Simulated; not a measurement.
Input file for the program: R-BLYP/def2-TZVPPD on C2H4 (SMILES C=C) with ghost functions. Files ending in .json are basis or fitting sets from the Basis Set Exchange.

Input:
```yaml
crystal:
  periodic: [false, false, false]
  atoms:
    - {symbol: C, position_ang: [0.23865798, -0.63170144, 3.72224193]}
    - {symbol: C, position_ang: [-0.19825343, 0.61677491, 3.65189772]}
    - {symbol: H, position_ang: [0.41551567, -1.12095681, 4.67249195]}
    - {symbol: H, position_ang: [0.43768181, -1.21527586, 2.83175695]}
    - {symbol: H, position_ang: [-0.37436668, 1.10456881, 2.70117652]}
    - {symbol: H, position_ang: [-0.39739431, 1.20131994, 4.54201181]}
basis:
  gaussian:
    orbitals: def2-TZVPPD.json
    ghost_atoms:
      - {symbol: C, position_ang: [-0.02385313, 0.00879321, -0.10415846]}
      - {symbol: H, position_ang: [-0.36699033, 1.00581050, -0.37762438]}
      - {symbol: H, position_ang: [0.89607436, 0.08771223, 0.47345059]}
      - {symbol: H, position_ang: [-0.78793375, -0.48643654, 0.49342690]}
      - {symbol: H, position_ang: [0.16271522, -0.57005005, -1.00766269]}
hamiltonian:
  xc: {name: BLYP}
scf: {lower_state_search: off}
```

The log:

```
WARN dft: RAYON_NUM_THREADS=1 ignored (pool sized by the plan → 1); use --threads N
Functional definition: BLYP
these checks for a lower state are left out or cut short: stability, starts, cluster_reference, orbital_swaps, neighbouring_geometries, increment
integrals: 0.10 GiB planned
948 factors; their error is unknown
mean field: 1.03 GiB planned
mean field evaluation 1: about -2129.4600 eV, gradient 6.0e1 eV
mean field evaluation 2: about -2115.3748 eV, gradient 9.0e1 eV
mean field evaluation 4: about -2138.2241 eV, gradient 1.0e0 eV
mean field evaluation 8: about -2138.2269 eV, gradient 7.3e-2 eV
mean field evaluation 16: about -2138.2022 eV, gradient 6.1e-4 eV
mean field -2138.20220156 eV, -78.5774815819 hartree, gradient 4.6e-6 eV, S^2 0.000000; 0 other end points of the search recorded, 0 dependent functions left out
reference -2138.20250355 eV, -78.5774926798 hartree; 8, 8 occupied and 239, 239 virtual orbitals, 948 factors
Total energy: -2138.20250355 eV, -78.5774926798 hartree
Checks for a lower state left out: stability, starts, cluster_reference, orbital_swaps, neighbouring_geometries, increment
```

The run converged.

Cost: roughly 3 core-seconds.
